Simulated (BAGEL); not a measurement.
# singlet C3H4N− at 6 levels

We compute a comparison of 6 runs (HF/STO-3G, HF/6-31G*, HF/6-311+G**, B3LYP/6-31G*, B3LYP/6-311+G**, RI-MP2/6-311+G**) of singlet C3H4N−. 

Program for the calculation: BAGEL 1.2.2.

## (1) The system as given

C3H4N−: 8 atoms, total charge -1, spin state singlet. As SMILES of the parent species, `C=[C]N=C`. The coordinates come from a GFN2-xTB relaxation. This is one conformer, not always the lowest. That shape belongs to the parent species and isn't relaxed for this state.

Bond lengths: C1–C2 1.305 Å, C2–N3 1.217 Å, N3–C4 1.297 Å, C1–H5 1.078 Å, C1–H6 1.077 Å, C4–H7 1.079 Å, C4–H8 1.074 Å. Angles: C1–C2–N3 169.9°, C2–N3–C4 147.3°, C2–C1–H5 121.8°, C2–C1–H6 121.2°, N3–C4–H7 122.3°, N3–C4–H8 117.4°, H5–C1–H6 117.0°, H7–C4–H8 120.0°.

## (2) A single-point energy at HF/STO-3G (density fitting with qzvpp-jkfit) (run 1)

File calc.json:

```json
{ "bagel" : [

{
  "title" : "molecule",
  "basis" : "sto-3g",
  "df_basis" : "qzvpp-jkfit",
  "angstrom" : "true",
  "geometry" : [
    { "atom" : "C", "xyz" : [      -0.778330,       1.673740,       0.180220 ] },
    { "atom" : "C", "xyz" : [      -0.148190,       0.535730,       0.076800 ] },
    { "atom" : "N", "xyz" : [       0.587260,      -0.434030,       0.105650 ] },
    { "atom" : "C", "xyz" : [       0.750530,      -1.689640,      -0.177580 ] },
    { "atom" : "H", "xyz" : [      -1.051710,       2.085680,       1.137680 ] },
    { "atom" : "H", "xyz" : [      -1.082710,       2.225250,      -0.693690 ] },
    { "atom" : "H", "xyz" : [       0.145860,      -2.199330,      -0.912050 ] },
    { "atom" : "H", "xyz" : [       1.577290,      -2.197400,       0.282970 ] }
  ]
},

{ "title" : "hf", "charge" : -1 },

{ "title" : "print", "file" : "orbitals.molden", "orbitals" : "true" }

]}
```

Started as:

```sh
$ BAGEL_NUM_THREADS=1 BAGEL calc.json > calc.out
```

Log:

```text
* using 1 threads per process

  ===============================================================
  ===============================================================

  *** Geometry ***

  { "atom" : "C", "xyz" : [     -1.470831,      3.162910,      0.340566 ] },
  { "atom" : "C", "xyz" : [     -0.280039,      1.012383,      0.145131 ] },
  { "atom" : "N", "xyz" : [      1.109761,     -0.820198,      0.199650 ] },
[... 4 lines of this table left out ...]
  { "atom" : "H", "xyz" : [      2.980646,     -4.152484,      0.534736 ] },

  Number of auxiliary basis functions:      374

  Since a DF basis is specified, we compute 2- and 3-index integrals:
    o Being stored without compression. Storage requirement is 0.002 GB

  Number of basis functions:       24
  Number of electrons      :       29

    * METHOD: MOLECULE                             0.08

  *** RHF ***

  === Nuclear Repulsion ===
    98.5975716833

      * DIIS with orbital gradients will be used.

  === RHF iteration (sto-3g) ===
      0       -167.88468721          0.01358877           0.01
      1       -167.92792201          0.00520464           0.01
      2       -167.93302297          0.00257318           0.01
[... 12 lines of this table left out ...]
     15       -167.93464869          0.00000001           0.01
    * SCF iteration converged.

    * Permanent dipole moment:
           (    0.152282,    -0.118402,     0.034153) a.u.

    * METHOD: HF                                   0.14

    * METHOD: PRINT                                0.00

  ===============================================================
```

It took 0.38 s on 1 thread of Arm Neoverse V2, shared host; peak memory 0.081 GiB.

## (3) The energy at HF/6-31G(d) (density fitting with qzvpp-jkfit, spherical functions) (run 2)

File input.json:

```json
{ "bagel" : [

{
  "title" : "molecule",
  "basis" : "6-31gs.json",
  "df_basis" : "qzvpp-jkfit",
  "angstrom" : true,
  "geometry" : [
    { "atom" : "C", "xyz" : [      -0.778330,       1.673740,       0.180220 ] },
    { "atom" : "C", "xyz" : [      -0.148190,       0.535730,       0.076800 ] },
    { "atom" : "N", "xyz" : [       0.587260,      -0.434030,       0.105650 ] },
    { "atom" : "C", "xyz" : [       0.750530,      -1.689640,      -0.177580 ] },
    { "atom" : "H", "xyz" : [      -1.051710,       2.085680,       1.137680 ] },
    { "atom" : "H", "xyz" : [      -1.082710,       2.225250,      -0.693690 ] },
    { "atom" : "H", "xyz" : [       0.145860,      -2.199330,      -0.912050 ] },
    { "atom" : "H", "xyz" : [       1.577290,      -2.197400,       0.282970 ] }
  ]
},

{
  "title" : "hf",
  "charge" : -1
},

{
  "title" : "print",
  "file" : "orbitals.molden",
  "orbitals" : true
}

]}
```

The basis set 6-31G* is read from a file made from the Basis Set Exchange's data (not shown).

Started as:

```sh
$ BAGEL_NUM_THREADS=1 BAGEL input.json > input.out
```

Log:

```text
* using 1 threads per process

  ===============================================================
  ===============================================================

  *** Geometry ***

  { "atom" : "C", "xyz" : [     -1.470831,      3.162910,      0.340566 ] },
  { "atom" : "C", "xyz" : [     -0.280039,      1.012383,      0.145131 ] },
  { "atom" : "N", "xyz" : [      1.109761,     -0.820198,      0.199650 ] },
[... 4 lines of this table left out ...]
  { "atom" : "H", "xyz" : [      2.980646,     -4.152484,      0.534736 ] },

  Number of auxiliary basis functions:      374

  Since a DF basis is specified, we compute 2- and 3-index integrals:
    o Being stored without compression. Storage requirement is 0.012 GB

  Number of basis functions:       64
  Number of electrons      :       29

    * METHOD: MOLECULE                             0.11

  *** RHF ***

  === Nuclear Repulsion ===
    98.5975716833

      * DIIS with orbital gradients will be used.

  === RHF iteration (6-31gs.json) ===
      0       -170.01324592          0.02266881           0.02
      1       -170.15231975          0.01416904           0.02
      2       -170.20196072          0.00330533           0.02
[... 14 lines of this table left out ...]
     17       -170.20641274          0.00000001           0.02
    * SCF iteration converged.

    * Permanent dipole moment:
           (    0.222283,    -0.251590,     0.020724) a.u.

    * METHOD: HF                                   0.51

    * METHOD: PRINT                                0.01

  ===============================================================
```

Wall time 0.8 s (1 thread of Arm Neoverse V2, shared host); peak memory 0.081 GiB.

Runs 3 to 5 aren't shown in full; the table further down has their settings and results.

## (4) The energy at RI-MP2/6-311+G(d,p) (density fitting with qzvpp-jkfit) (run 6)

File input.json:

```json
{ "bagel" : [

{
  "title" : "molecule",
  "basis" : "6-311+gss.json",
  "df_basis" : "qzvpp-jkfit",
  "angstrom" : "true",
  "geometry" : [
    { "atom" : "C", "xyz" : [   -0.778330,    1.673740,    0.180220 ] },
    { "atom" : "C", "xyz" : [   -0.148190,    0.535730,    0.076800 ] },
    { "atom" : "N", "xyz" : [    0.587260,   -0.434030,    0.105650 ] },
    { "atom" : "C", "xyz" : [    0.750530,   -1.689640,   -0.177580 ] },
    { "atom" : "H", "xyz" : [   -1.051710,    2.085680,    1.137680 ] },
    { "atom" : "H", "xyz" : [   -1.082710,    2.225250,   -0.693690 ] },
    { "atom" : "H", "xyz" : [    0.145860,   -2.199330,   -0.912050 ] },
    { "atom" : "H", "xyz" : [    1.577290,   -2.197400,    0.282970 ] }
  ]
},
{
  "title" : "hf",
  "charge" : -1
},
{
  "title" : "mp2",
  "charge" : -1,
  "ncore" : 4
}

]}
```

The basis set 6-311+G** is read from a file made from the Basis Set Exchange's data (not shown).

Started as:

```sh
$ BAGEL_NUM_THREADS=1 BAGEL input.json > input.out
```

Log:

```text
* using 1 threads per process

  ===============================================================
  ===============================================================

  *** Geometry ***

  { "atom" : "C", "xyz" : [     -1.470831,      3.162910,      0.340566 ] },
  { "atom" : "C", "xyz" : [     -0.280039,      1.012383,      0.145131 ] },
  { "atom" : "N", "xyz" : [      1.109761,     -0.820198,      0.199650 ] },
[... 4 lines of this table left out ...]
  { "atom" : "H", "xyz" : [      2.980646,     -4.152484,      0.534736 ] },

[... 23 lines left out ...]
    * SCF iteration converged.
[... 1 line left out ...]
    * Permanent dipole moment:
[... 2 lines left out ...]
    * METHOD: HF                                   1.13

  *** RHF ***

  === Nuclear Repulsion ===
    98.5975716833

      * DIIS with orbital gradients will be used.

  === RHF iteration (6-311+gss.json) ===
      0       -170.27741660          0.00000000           0.05
    * SCF iteration converged.

    * Permanent dipole moment:
           (    0.180673,    -0.657869,     0.023981) a.u.

  === DF-MP2 calculation ===

    * freezing 4 orbitals
    * 3-index integral transformation done
    * assembly done

      MP2 correlation energy:   -0.6160498593      0.05

      MP2 total energy:       -170.8934664560

    * METHOD: MP2                                  0.17

  ===============================================================
```

It took 1.6 s on 1 thread of Arm Neoverse V2, shared host; peak memory 0.12 GiB.

## (5) The series

```csv
run,level,frozen core orbitals,energy (Eh),HOMO energy (eV),LUMO energy (eV),HOMO–LUMO gap (eV),wall time
1,HF/STO-3G (density fitting with qzvpp-jkfit),–,-167.934649,3.34,15.91,12.57,0.38 s
2,"HF/6-31G* (density fitting with qzvpp-jkfit, spherical functions)",–,-170.206413,0.17,10.82,10.64,0.8 s
3,HF/6-311+G** (density fitting with qzvpp-jkfit),–,-170.277417,-0.53,5.39,5.92,1.5 s
4,"B3LYP/6-31G* (density fitting with qzvpp-jkfit, spherical functions)",–,-171.345854,2.65,6.85,4.21,5.7 s
5,B3LYP/6-311+G** (density fitting with qzvpp-jkfit),–,-171.433631,1.39,3.87,2.47,12 s
6,RI-MP2/6-311+G** (density fitting with qzvpp-jkfit),4,-170.893466,–,–,–,1.6 s
```

## (6) Summary of results

```
                                          quantity          value
                               run 6: total energy  -170.89347 Eh
run 6: correlation energy (4 core orbitals frozen)     -616.0 mEh
```

**Reading.** Among the like runs compared (one geometry, species and surroundings), the HOMO–LUMO gap runs from 2.47 eV (B3LYP/6-311+G**) to 12.57 eV (HF/STO-3G). The two ends differ in method and basis. The empty levels of an anion lie above zero and hang on the basis. In runs 1, 2, 4, 5 the HOMO lies above zero, so the outermost electron may be held by the basis alone. In run 1 the basis is minimal, so dipoles, gaps and forces are rough. All runs together took 22 s, the longest 12 s.
